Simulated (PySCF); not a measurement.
A mixed set of molecules. Method used: TDDFT wB97X-D/def2-SVPD, vertical, gas phase, core orbitals frozen in the response in PySCF 2.14.0, density-fitted response routines. Geometries: GFN2-xTB; one conformer of each isolated species. Triplets are in the Tamm–Dancoff approximation. 'Strongest' means the level of largest summed f among the lowest 8 singlets; it needn't be the same kind of state in each.

Problem. Rank by computed energy of the strongest computed level, highest first.
A. `C=CC(=C)C=O`
B. `C1=CC(CO1)=C`
C. `C1=COC=CC1`
D. `C#CC(=O)CC`
E. `Cc1ccoc1`

Solution. E (8.15 eV), C (7.91 eV), A (6.29 eV), D (6.03 eV), B (5.06 eV).

| SMILES | strongest (eV) | first f ≥ 0.01 (nm) | α (au) | f (S1) | LUMO (eV) | S1 mainly |
| --- | --- | --- | --- | --- | --- | --- |
| Cc1ccoc1 | 8.15 | 198 | 58.7 | 0.153 | 2.14 | H→L (97%) |
| C1=COC=CC1 | 7.91 | 237 | 58.3 | 0.016 | 1.92 | H→L (99%) |
| C=CC(=C)C=O | 6.29 | 251 | 66.0 | 0.000 | -0.37 | H-1→L (87%) |
| C#CC(=O)CC | 6.03 | 205 | 61.3 | 0.000 | 0.03 | H→L (96%) |
| C=C1C=COC1 | 5.06 | 245 | 63.8 | 0.361 | 1.18 | H→L (97%) |

H and L stand for HOMO and LUMO.

Run times: 5 timed runs behind this (TDDFT wB97X-D/def2-SVPD; inputs of 12 atoms) needed 18 to 38 s of wall time each (median 20 s), on one thread of Arm Neoverse N1 (where recorded). Some hosts were shared, so the times are rough.
